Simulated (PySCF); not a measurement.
Ranking problems on computed properties.

Species are written as SMILES; each is one conformer at its optimised geometry, gas phase, non-relativistic unless stated; the electronic structure was computed with PySCF and density fitting.

The conformers computed, where there is a choice (atom-mapped SMILES and torsion angles):
- `[CH3:1][CH2:2][P:3]([CH2:4][OH:5])[C:6]([F:7])([F:8])[F:9]`: C1–C2–P3–C4 -77°, C2–P3–C4–O5 83°, C2–P3–C6–F7 -69°, H–O5–C4–P3 69°
- `[CH3:1][O:2][CH2:3][O:4][CH2:5][C:6]([CH3:7])=[O:8]`: C1–O2–C3–O4 -67°, O2–C3–O4–C5 -66°, C3–O4–C5–C6 172°, O4–C5–C6–C7 4°
- `[F:1][CH2:2][CH:3]([F:4])[F:5]`: F1–C2–C3–F4 147°
- `[CH:1]#[C:2][SiH2:3][S:4][CH2:5][CH3:6]`: C2–Si3–S4–C5 46°, Si3–S4–C5–C6 74°
- `[O:1]=[CH:2][O:3][C:4]1=[CH:5][SiH2:6][CH:7]=[CH:8]1`: O1–C2–O3–C4 0°, C2–O3–C4–C5 0°
- `[O:1]=[C:2]([F:3])[C:4](=[O:5])[F:6]`: O1–C2–C4–O5 180°
- `[CH3:1][SiH2:2][C:3]#[C:4][C:5](=[O:6])[CH:7]=[O:8]`: C4–C5–C7–O8 0°

The conformers of `CCC1OCOCO1` aren't listed.

(1) Rank by HOMO energy, highest first (PBE0/def2-SVPD at GFN2-xTB geometries).
A. `C[C@H]1CS1`
B. `CCC1OCOCO1`
C. `FCC(F)F`
D. `CCP(CO)C(F)(F)F`
E. `CC(F)(F)F`
F. `COCOCC(C)=O`

(2) Give the two extremes of that set in hartree.

(3) Rank by static isotropic polarisability, highest first (PBE0/def2-SVPD at GFN2-xTB geometries).
A. `CC(F)(F)F`
B. `COCOCC(C)=O`
C. `O=COC1=C[SiH2]C=C1`
D. `CCP(CO)C(F)(F)F`
E. `C#C[SiH2]SCC`
F. `S1C[C@@H]1C`

(4) Rank by smallest rotational constant, highest first (GFN2-xTB).
A. `O=COC1=C[SiH2]C=C1`
B. `FCC(F)F`
C. `FC(C(F)=O)=O`
D. `C(P(C(F)(F)F)CO)C`
E. `Clc1cccs1`

(5) By how much do the two ends of that ranking differ?

(6) Rank by lowest triplet excitation (Tamm–Dancoff), highest first (TDA PBE0/def2-SVPD at GFN2-xTB geometries).
A. `COCOCC(C)=O`
B. `C(#C)[SiH2]SCC`
C. `C[SiH2]C#CC(=O)C=O`
D. `C[C@H]1CS1`

(7) Give the two extremes of that set in kJ/mol.

(8) Rank by HOMO–LUMO gap, highest first (PBE0/def2-SVPD at GFN2-xTB geometries).
A. `C#C[SiH2]SCC`
B. `COCOCC(C)=O`
C. `C(C1OCOCO1)C`
D. `C[SiH2]C#CC(=O)C=O`
E. `CC(F)(F)F`
F. `FCC(F)F`

(9) Give the two extremes of that set in kcal/mol.

(10) Rank by electronic spatial extent ⟨r²⟩ about the centre of nuclear charge, highest first (PBE0/def2-SVPD at GFN2-xTB geometries).
A. `C#C[SiH2]SCC`
B. `CC(F)(F)F`
C. `CCP(CO)C(F)(F)F`
D. `FCC(F)F`
E. `C[C@H]1CS1`
F. `C([SiH2]C)#CC(=O)C=O`
G. `COCOCC(C)=O`
H. `O=COC1=C[SiH2]C=C1`

Answers

(1) A (-6.51 eV), F (-7.41 eV), D (-7.57 eV), B (-8.08 eV), C (-9.90 eV), E (-11.11 eV).

(2) `CC(F)(F)F`: -0.408 Eh; `C[C@H]1CS1`: -0.239 Eh.

(3) E (93.3 au), C (88.4 au), D (82.4 au), B (73.8 au), F (55.7 au), A (29.2 au).

(4) B (2.753 GHz), C (2.201 GHz), E (1.394 GHz), A (0.892 GHz), D (0.786 GHz).

(5) By 1.967 GHz, between `FCC(F)F` and `CCP(CO)C(F)(F)F`.

(6) B (4.75 eV), D (4.45 eV), A (3.82 eV), C (2.01 eV).

(7) `C[SiH2]C#CC(=O)C=O`: 194 kJ/mol; `C#C[SiH2]SCC`: 458 kJ/mol.

(8) E (11.80 eV), F (10.76 eV), C (8.86 eV), B (6.68 eV), A (6.28 eV), D (4.54 eV).

(9) `C[SiH2]C#CC(=O)C=O`: 105 kcal/mol; `CC(F)(F)F`: 272 kcal/mol.

(10) F (1721 bohr²), C (1489 bohr²), G (1294 bohr²), H (1233 bohr²), A (1018 bohr²), D (408 bohr²), E (366 bohr²), B (332 bohr²).

Run times: 11 timed runs behind this (inputs of 6 to 18 atoms) took 7 s to 1.7 min of wall time each (median 25 s), on one thread of various AMD EPYC and Arm Neoverse processors (where recorded). Some hosts were shared, so the times are rough.
